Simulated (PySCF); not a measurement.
**Assignment exercise: C$_{4}$H$_{5}$F**

Structure with atom numbers: `[CH2:1]=[C:2]=[CH:3][CH2:4][F:5]` (H(Xn): hydrogen on atom n).

Method: couplings computed with B3LYP/pcJ-1 (spin–dipole term only in couplings to heteroatoms), shielding tensors at HF/pcSseg-2 (GIAO), PBE0-D3(BJ)/def2-SVP geometry, in PySCF 2.14.0 with density-fitted response routines (isolated molecule, one conformer, fast rotation and ring inversion assumed for equivalent nuclei, non-relativistic).

Scale: 13C, 1H against TMS (reference shieldings calculated alike).

(1) Assign these signals to the numbered atoms. 13C{1H} NMR (computed): δ 231.2 (C, d, J = 11.6 Hz), 94.3 (CH, d, J = 22.8 Hz), 81.1 (CH2), 76.3 (CH2, d, J = 240.5 Hz).

(2) Assign these signals to the numbered atoms. 1H NMR (300 MHz, computed): δ 5.60 (quint of d, J = 8.6, 7.4 Hz, 1H), 5.08 (ddt, J = 13.8, 8.5, 2.8 Hz, 2H), 4.55 (ddt, J = 54.0, 8.7, 2.8 Hz, 2H).

Answers

(1) 
| δ (ppm) | atoms | environment | reason |
| --- | --- | --- | --- |
| 231.2 | C2 | central carbon of an allene | the central sp carbon of an allene is among the most deshielded carbons of hydrocarbons |
| 94.3 | C3 | terminal carbon of a cumulated C=C=C unit | – |
| 81.1 | C1 | terminal carbon of a cumulated C=C=C unit | – |
| 76.3 | C4 | allylic sp3 CH2 bonded to F | pulled downfield by the heteroatom |

(2) 
| δ (ppm) | atoms | environment | reason |
| --- | --- | --- | --- |
| 5.60 | H(C3) | hydrogen on a terminal carbon of a cumulated C=C=C unit | a vinylic proton, deshielded by the sp2 carbon and the C=C anisotropy |
| 5.08 | H(C1) | hydrogen on a terminal carbon of a cumulated C=C=C unit | – |
| 4.55 | H(C4) | hydrogen on an allylic sp3 CH2 bonded to F | its carbon carries F, hence the downfield position |

C–F couplings over four or more bonds (about 3 Hz to the para carbon of a fluoroarene) are left out. Common functionals overestimate the size of one-bond C–F couplings by tens of Hz; these are unscaled. Splittings below 1 Hz are ignored in the labels, and close J values are merged. Unscaled 3J(H,H) at this level run about 10 % above measured values. Shifts are as computed, not scaled to solution data. Of 1211 compounds with measured shifts, 218 miss one by over three times the rms of a fit or turn the order of signals round; such compounds aren't used in these exercises. Couplings across =CH–CH2 type bonds come from one rotamer and its mirror image, and can be 1–2 Hz further off. Only one conformer was computed, so three-bond couplings in flexible chains and rings are approximate.

Wall times with 10 atoms in the input: HF/pcSseg-2 NMR shielding, 12 s; B3LYP/pcJ-1 indirect spin-spin coupling, 16 s. They ran on one thread (processor not recorded). Each time covers all that its run computed.
